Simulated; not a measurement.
This script for a ranking of conformers of C₂H₄F₂O, SMILES OCC(F)F with the DFT code, driven from Python holds a mistake.

`c2h4f2o_conformers.py`
```python
'''Conformer energies of C2H4F2O.'''

import dft as az
from rdkit import Chem
from rdkit.Chem import AllChem

BASIS_SET = 'cc-pVDZ'
XC = 'b3lyp'
DISPERSION = 'd4'

rd = Chem.AddHs(Chem.MolFromSmiles('OCC(F)F'))
ids = list(AllChem.EmbedMultipleConfs(rd, numConfs=20, randomSeed=746, pruneRmsThresh=0.4))
field = [energy for _, energy in AllChem.MMFFOptimizeMoleculeConfs(rd)]
distinct = {round(e, 2): i for i, e in zip(ids, field)}
chosen = sorted(distinct.items())[:4]
found = []
for force_field, index in chosen:
    mol = az.Crystal.molecule()
    for atom, xyz in zip(rd.GetAtoms(), rd.GetConformer(index).GetPositions()):
        mol = mol.atom(atom.GetSymbol(), xyz.round(5).tolist())
    model = mol.calculation()
    model = model.basis(gaussian=BASIS_SET)
    model = model.functional(XC, dispersion=DISPERSION)
    found.append(model.run(threads=1).report()['free_energy_ev'])
print('conformer   MMFF (kcal/mol)   this level (kJ/mol)')
for (force_field, index), e in zip(chosen, found):
    print(f'{index:9d} {force_field - chosen[0][0]:17.2f} {96.485332 * (e - min(found)):17.3f}')
```

```console
$ python c2h4f2o_conformers.py
Traceback (most recent call last):
  File "c2h4f2o_conformers.py", line 24, in <module>
    found.append(model.run(threads=1).report()['free_energy_ev'])
                 ~~~~~~~~~~~~~~~~~~~~~~~~~~~^^
TypeError: 'dict' object is not callable
$ echo $?
1
```

Find the fault and give the corrected script.

The fault: report is a dict, not a method. The correction:

```diff
--- before
+++ after
@@ -23,3 +23,3 @@
     model = model.functional(XC, dispersion=DISPERSION)
-    found.append(model.run(threads=1).report()['free_energy_ev'])
+    found.append(model.run(threads=1).report['free_energy_ev'])
 print('conformer   MMFF (kcal/mol)   this level (kJ/mol)')
```

With that change:

```console
$ python c2h4f2o_conformers.py
conformer   MMFF (kcal/mol)   this level (kJ/mol)
        1              0.00             0.000
        2              0.30             9.278
```

Caveats:
- The conformers keep their force-field geometries.
- b3lyp holds the VWN-RPA fit, as in Gaussian; the form of ORCA and Turbomole is b3lyp5.
- It ran for 5.6 s on 1 thread of Arm Neoverse V1, with other jobs on the host, peak memory 0.29 GiB.
